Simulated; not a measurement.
**A rate constant, worked out**

An elementary step of CH$_{6}$AlN, singlet (CH₆AlN ([CH3][NH][AlH2]) → CH₅N ([CH3][NH2]) + AlH (still joined by a long Al–N bond); Al–N, Al–H broken or loosened, N–H formed or tightened). The start structure is the reactant molecule, and the electronic barrier above it is 3.041 eV by CCSD(T) at an estimated basis limit (MP2 extrapolated from triple and quadruple zeta, plus CCSD(T) − MP2 in triple zeta). Computed with an electronic-structure code (basis: def2-TZVPP and def2-QZVPP); correlated methods freeze the cores. Extrapolation: Hartree–Fock as exp(−7.88 √X), correlation as X^−2.97. Harmonic wavenumbers at PBE0-D4/def2-TZVP, in cm⁻¹:

Start: 179, 218, 268, 537, 566, 594, 712, 783, 1083, 1141, 1157, 1398, 1457, 1486, 1514, 1929, 1936, 3008, 3054, 3104, 3601.

Saddle: 1434i, 204, 271, 330, 503, 639, 692, 982, 1041, 1096, 1142, 1338, 1441, 1478, 1508, 1697, 1795, 3021, 3094, 3099, 3464.

**Question.** Work out the transition-state-theory rate constant at 700 K from these numbers alone (harmonic vibrations; rotation, path degeneracy and anharmonicity left out), and the Wigner tunnelling factor. Use 1 cm⁻¹ = 1.2398 × 10⁻⁴ eV and k_B = 8.617 × 10⁻⁵ eV/K.

**Answer.** Zero-point energies, half the sums: start 29725/2 cm⁻¹ = 1.8427 eV; saddle, real modes only, 28835/2 cm⁻¹ = 1.7875 eV.
Barrier with zero-point energy: 3.041 + 1.7875 − 1.8427 = 2.9858 eV.
k_BT = 0.06032 eV, so the barrier is 49.50 k_BT.
Vibrational partition functions from the zero-point level, ln q = −Σ ln(1 − exp(−hν/k_BT)): start 5.229, saddle 4.416.
k = (k_BT/h) exp(ln q‡ − ln q) exp(−E0/k_BT), with log₁₀(k_BT/h in s⁻¹) = 13.16: log₁₀ k = 13.16 + (-0.813 − 49.50)/2.3026 = -8.69, so k ≈ 2 × 10^(-9) s⁻¹.
Wigner factor: 1 + (hν‡/k_BT)²/24 = 1 + (2.95)²/24 = 1.36. A change of 1 kcal/mol (0.043 eV) in the barrier would change k by a factor of 2.1 at this temperature.

The T1 diagnostic stays at or below 0.017. The restricted Hartree–Fock reference is unstable towards an unrestricted one at one or more of these structures. A large double-excitation amplitude points to some diradical character; no triplet was computed.

Labels in which every atom is bracketed show which atoms are joined, not bond orders.

For scale, one of the runs: CCSD(T)/def2-TZVPP, 188 basis functions, launched by `dft run in.yaml --threads 2 --pin off --events-out ev --progress --plain --max-ram 4352MiB`. The run took 29 s on 2 CPU threads of an Intel Xeon Platinum 8488C (shared host), with 1.9 GiB of host memory at its peak.
